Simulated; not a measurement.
Two isomers of C3H5NS: A = `C#CSCN`, B = `CC1=NCS1`.

Isolated molecules relaxed with PBE0-D4/def2-TZVP; ΔE leaves out vibrations. CCSD(T)/CBS is the MP2 limit (def2-TZVPP, def2-QZVPP) plus CCSD(T) − MP2 in def2-TZVPP, frozen cores. DFT in def2-TZVPP. B3LYP here is the variant with VWN-RPA as its local correlation; programs differ in this. Each species was taken in one conformer, which may not be the lowest.

(1) Which isomer does CCSD(T)/CBS put lower? Give the gap. (An estimate is asked.)

(2) Give E(B) − E(A) in kJ/mol with PBE0-D4, CCSD/def2-TZVPP, PBE-D4, B2PLYP, r2SCAN-D4, B3LYP-D4, LDA (SPW92). (An estimate is asked.)

(3) Does the order hold for the free energy at 298.15 K (harmonic terms from PBE0-D4)? (An estimate is asked.)

Largest T1 diagnostic: 0.013.

Answers

(1) Computed: B, by 100.6 kJ/mol.

(2) The calculation gave: PBE0-D4 -117.7, CCSD/def2-TZVPP -102.1, PBE-D4 -113.1, B2PLYP -95.4, r2SCAN-D4 -108.4, B3LYP-D4 -94.8, LDA (SPW92) -124.9. None reverses the order clearly.

(3) Computed: Yes: G(B) − G(A) = -94.0 kJ/mol, for one conformer each.

In def2-TZVPP, CCSD(T) changes the Hartree–Fock value by −13.0 kJ/mol (the triples alone add −2.3 kJ/mol) and MP2 changes it by −9.5 kJ/mol. From r2SCAN to r2SCAN0 (25 % exact exchange), in def2-TZVPP and without D4, E(B) − E(A) moves by −3.5 kJ/mol.

Wall times of runs on species here (10 atoms): PBE-D4/def2-TZVPP single point (2 runs), 3 to 3.1 s each; r2SCAN-D4/def2-TZVPP single point (2 runs), 4.5 to 4.6 s each; PBE0-D4/def2-TZVP relaxation (2 runs), 28 to 34 s each; PBE0-D4/def2-TZVP vibrational analysis (2 runs), 2.4 to 3.2 min each. They ran on 4 threads of virtual AMD Turin (where recorded). Some hosts were shared, so the times are rough. The program was a development build.
